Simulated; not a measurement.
System: wurtzite ZnSe (metastable phase). Method: rVV10 (plane waves, PAW).

Numerical settings: plane-wave cutoff 520 eV, 12×12×6 k mesh (along the axes of the cell as run), Fermi–Dirac smearing 0.01 eV, scalar-relativistic PAW data made under PBE.

Shape and atoms are relaxed at each volume.

The direct gap at Γ against volume; x = 100 ln(V/23.795 Å³). One gap is withheld.

| V (Å³/atom) | x | gap (eV) |
|---|---|---|
| 22.844 | -4.08 | 1.042 |
| 23.320 | -2.02 | 0.958 |
| 23.795 | 0.00 | 0.876 |
| 24.271 | 1.98 | 0.795 |
| 24.747 | 3.92 | ? |

### Question
Fit a straight line to the rows shown, give the volume deformation potential and predict the withheld gap.

### Answer
Means of the 4 rows: x̄ = -1.030, ȳ = 0.9177 eV. Σ(x − x̄)(y − ȳ) = -0.8313 and Σ(x − x̄)² = 20.404, so the slope is -0.0407 eV per unit of x, and dE_g/d ln V = -4.1 eV. At x = 3.92: 0.9177 + (-0.0407) × (3.92 − (-1.030)) = 0.716 eV. The run gives 0.722 eV, 0.006 eV above the line.

Spin–orbit coupling is not included.

Note: the volume lies 6 % above that of the published cell; the bulk modulus comes from volumes at which shape and atoms were relaxed.
